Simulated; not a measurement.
## Molecular dynamics, step by step

C₂H₄FN (SMILES C#N.CF), closed shell, PBE0-D4/STO-3G. Settings (timestep in fs, temperature in K; T counts 18 degrees of freedom):

```yaml
hamiltonian: {xc: pbe0, dispersion: d4}
md: {n_steps: 30, timestep: 0.5, temperature: 300, ensemble: nve, seed: 190, initial_velocities: maxwell_boltzmann}
```

Start (the SMILES describes the start alone):

```csv
atom,x (Å),y (Å),z (Å)
C1,-0.1020,-0.0168,-2.4425
N2,-0.6640,-0.0307,-3.4412
H3,0.4133,-0.0039,-1.5005
C4,0.0253,0.0101,1.5282
F5,0.9375,0.0141,0.4834
H6,0.1619,0.9219,2.1108
H7,0.2119,-0.8682,2.1473
H8,-0.9839,-0.0266,1.1145
```

```tsv
step	time (fs)	potential energy less the start (meV)	kinetic energy (meV)	T (K)
0	0.00	0.0	232.7	300
2	1.00	14.2	218.6	282
4	2.00	-39.1	270.9	349
6	3.00	-102.4	333.3	430
8	4.00	-120.9	351.7	453
10	5.00	-89.2	320.6	413
12	6.00	-38.4	270.3	349
14	7.00	1.8	230.3	297
16	8.00	21.4	210.6	272
18	9.00	20.6	211.5	273
20	10.00	-5.0	237.1	306
22	11.00	-53.0	284.6	367
24	12.00	-91.5	322.3	416
26	13.00	-77.0	307.7	397
28	14.00	-7.7	239.3	309
30	15.00	58.2	174.7	225
```

Step 10, positions (Å) and forces (eV/Å):

| atom | x | y | z | Fx | Fy | Fz |
| --- | --- | --- | --- | --- | --- | --- |
| C1 | -0.104 | -0.014 | -2.422 | -0.658 | 0.243 | -1.059 |
| N2 | -0.681 | -0.040 | -3.479 | 1.057 | -0.048 | 1.869 |
| H3 | 0.407 | 0.074 | -1.433 | -0.298 | -0.219 | -0.315 |
| C4 | 0.004 | 0.013 | 1.535 | 0.018 | -0.727 | -0.864 |
| F5 | 0.976 | 0.017 | 0.491 | -0.714 | 0.181 | 0.106 |
| H6 | 0.147 | 0.929 | 2.185 | -0.172 | -0.968 | -0.137 |
| H7 | 0.096 | -0.984 | 2.079 | 0.010 | 1.255 | 0.113 |
| H8 | -1.045 | 0.015 | 1.102 | 0.756 | 0.284 | 0.288 |

Step 16, positions (Å) and forces (eV/Å):

```tsv
atom	x	y	z	Fx	Fy	Fz
C1	-0.104	-0.010	-2.408	-2.183	0.211	-3.717
N2	-0.691	-0.047	-3.500	2.798	0.072	5.098
H3	0.389	0.100	-1.390	-0.483	-0.321	-0.850
C4	-0.007	0.010	1.531	0.395	-0.810	-1.263
F5	0.995	0.020	0.494	-1.284	0.178	0.660
H6	0.117	0.850	2.232	0.266	0.173	0.211
H7	0.026	-0.963	2.075	0.259	0.304	0.117
H8	-1.040	0.069	1.118	0.232	0.193	-0.257
```

Step 28, positions (Å) and forces (eV/Å):

```
atom       x       y       z      Fx      Fy      Fz
  C1  -0.142   0.002  -2.441   1.652   0.320   3.846
  N2  -0.669  -0.058  -3.469  -1.908  -0.278  -4.035
  H3   0.279   0.082  -1.446   0.404  -0.062   0.572
  C4  -0.015  -0.002   1.500   0.192   0.234   0.787
  F5   1.017   0.027   0.512  -1.191  -0.063   0.763
  H6   0.135   0.747   2.333   0.244   0.045  -0.954
  H7  -0.056  -0.960   2.094   0.053   0.105  -1.031
  H8  -1.028   0.213   1.061   0.554  -0.301   0.051
```

Last step (30):

C1  (-0.149, 0.005, -2.445)
N2  (-0.665, -0.061, -3.465)
H3  (0.266, 0.074, -1.449)
C4  (-0.015, -0.003, 1.495)
F5  (1.019, 0.028, 0.516)
H6  (0.149, 0.739, 2.331)
H7  (-0.065, -0.978, 2.083)
H8  (-1.025, 0.234, 1.041)
(Å)

The run took about 8.5 s on 4 CPU threads of an Arm Neoverse V1 (shared host).
